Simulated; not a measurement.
We consider fcc Rh, described by PBE (plane waves, PAW).

A relaxed, unreconstructed slab of the (310) face has 20 atoms, two equal faces of 23.214 Å² each and an energy of -128050.3898 eV. A bulk cell of 10 atoms with the same orientation and in-plane k mesh has -64028.9043 eV. Energies are extrapolated to zero smearing.

Settings: plane-wave cutoff 500 eV, 14×10×1 k mesh (along the axes of the cell as run), Fermi–Dirac smearing 0.1 eV, scalar-relativistic PAW data made under PBE.

Worked out: γ = (E_slab − N E_bulk per atom)/2A = [-128050.3898 − 20 × (-64028.9043/10)]/(2 × 23.214) = 0.1598 eV/Å². With 16.022 J/m² per eV/Å² this is 2.56 J/m², or 3.71 eV per surface cell and face.
